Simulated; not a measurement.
Reactions of `COC=CCl`.

Isolated molecules relaxed with PBE0-D4/def2-TZVP; ΔE leaves out vibrations. CCSD(T)/CBS adds triple-zeta CCSD(T) − MP2 to the extrapolated MP2 energy (def2 sets, frozen cores). This one scheme is used for every species, atoms too. Double bonds are as drawn, so ΔE can hold a change between cis and trans. Functionals use def2-TZVPP. Open shells (•) are unrestricted, without spin–orbit coupling. Spin–orbit coupling would lower the free atoms: a little for C, Cl, O. Each species was taken in one conformer, which may not be the lowest.

```
                                             reaction  ωB97M-V (kcal/mol)  B2PLYP (kcal/mol)  PBE-D4 (kcal/mol)  ωB97X-V (kcal/mol)  CCSD(T)/CBS(def2) (kcal/mol)
         `CO/C=C/Cl` → `[CH2]` (triplet) + `O/C=C\Cl`                89.5               87.4               90.1                92.1                          88.4
`CO/C=C/Cl` + `N=C(O)Cl` → `C/N=C(/O)Cl` + `O/C=C\Cl`                -9.3               -9.3              -10.8                -9.0                         -10.1
                   `CO/C=C/Cl` + H₂ → `C=CCl` + CH₃OH               -18.7              -19.5              -16.5               -18.1                         -20.0
               `CO/C=C/Cl` + H–F → `F/C=C/Cl` + CH₃OH                 5.6                5.9                6.2                 5.5                           7.5
                 `CO/C=C/Cl` + H–F → `CO/C=C/F` + HCl                 3.8                4.6                4.7                 3.5                           6.5
                     `CO/C=C/Cl` + H₂ → `C=COC` + HCl               -23.3              -23.6              -20.8               -22.9                         -23.6
  `CO/C=C/Cl` + `C=C(N)O` → `C/C=C(\N)O` + `O/C=C\Cl`               -13.9              -13.3              -15.0               -13.2                         -15.1
                 `CO/C=C/Cl` → 3 C• + Cl• + 5 H• + O•               930.9              918.2              959.1               928.4                         926.4
```

Largest T1 diagnostic: 0.013, for `N=C(O)Cl`.

Wall times of runs on species here (2 to 12 atoms): PBE-D4/def2-TZVPP single point (15 runs), 0.1 to 4 s each; PBE0-D4/def2-TZVPP single point (15 runs), 0.05 to 4.3 s each; B97M-V/def2-TZVPP single point (12 runs), 0.15 to 14 s each; wB97M-V/def2-TZVPP single point (15 runs), 0.15 to 16 s each; CCSD(T)/def2-TZVPP single point (15 runs), 0.1 s to 3.2 min each; PBE0-D4/def2-TZVP vibrational analysis (12 runs), 0.15 s to 3.1 min each. They ran on 2 to 4 threads of various AMD EPYC, Arm Neoverse and Intel Xeon processors (where recorded). Some hosts were shared, so the times are rough. The program was a development build.
